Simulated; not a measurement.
**Skutterudite CoSb₃: smallest direct gap on the k points sampled by level of theory**

No measured value is used here.

```
level (code)                   value (eV)
-----------------------------  ----------
LDA+SOC                      [?]
BLYP                        0.15
PBE+SOC                     0.21
PBEsol                      0.22
r²SCAN                      0.48
B3LYP (VWN-RPA form)        1.02
HSE06+SOC                    [?]
PBE0                         [?]
r²SCAN0                     1.62
```

Task: Complete the blanks.

Result: 
- LDA+SOC, value (eV): 0.11
- HSE06+SOC, value (eV): 0.69
- PBE0, value (eV): 1.39

At these levels the smallest gap is indirect and lower: HSE06+SOC 0.55, PBE0 1.35, r²SCAN0 1.48 eV. Computed values are for a static lattice. Levels without +SOC have no spin–orbit coupling; where heavier elements are present it shifts gaps, mostly down, and can invert bands. The crystal itself was run without spin with BLYP, PBEsol, r²SCAN, B3LYP (VWN-RPA form), PBE0, r²SCAN0; a magnetic state was not tried in these runs. Values are at the measured cell. The antimony positions within it differ between HSE06+SOC and the LDA+SOC, PBE+SOC, r²SCAN and PBE0 runs; the gap depends on these positions, so HSE06+SOC's difference from those levels is not due to the functional alone. Cutoffs and k meshes differ between the levels. The program's density-functional and Hartree–Fock values are scalar-relativistic unless marked +SOC, with PAW data made under PBE.
